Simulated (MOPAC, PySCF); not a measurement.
Breaking a bond: SMILES CC (C₂H₆), singlet. The C1–C5 bond (C1 also carries H, H, H; C5 carries H, H, H) is pulled apart rigidly from the PBE0/def2-TZVP optimised geometry.

NEVPT2 = PySCF with SC-NEVPT2 on CASSCF(2,2)/cc-pVDZ, all electrons correlated; CASSCF(2,2)/cc-pVDZ (PySCF); AM1, restricted, heats of formation (MOPAC); UCCSD(T) = CCSD(T) on UHF/cc-pVDZ, 2 core orbitals frozen (PySCF 2.14.0).

Energies relative to the lowest point of each curve near equilibrium, in kJ/mol:

```
R / Å  NEVPT2  CASSCF(2,2)    AM1
-----  ------  -----------  -----
1.30    120.5        127.9  121.0
1.36     59.6         65.0   54.3
1.52      0.0          0.5    0.0
1.57      1.2          0.0    7.9
1.59      3.4          1.6   13.2
1.67     19.9         15.3   43.5
1.75     45.1         37.6   83.1
1.87     92.0         79.7  149.3
2.75    391.1        340.6  591.6
3.04    433.2        374.6  677.4
3.36    456.6        393.0  739.4
5.35    473.7        405.9  866.5
```

Question: What does UCCSD(T) give at the same points?

Answer: 1.30: 120.6; 1.36: 59.6; 1.52: 0.0; 1.57: 1.2; 1.59: 3.5; 1.67: 20.1; 1.75: 45.4; 1.87: 92.3; 2.75: 405.4; 3.04: 443.0; 3.36: 456.8; 5.35: 464.0 (kJ/mol).

The restricted form behind AM1 keeps the bonding electrons paired and can't separate into open-shell fragments. The unrestricted determinant behind UCCSD(T) is spin-contaminated at 2.30 to 5.35 Å (<S²> up to 1.0, against 0.00 for a pure singlet).
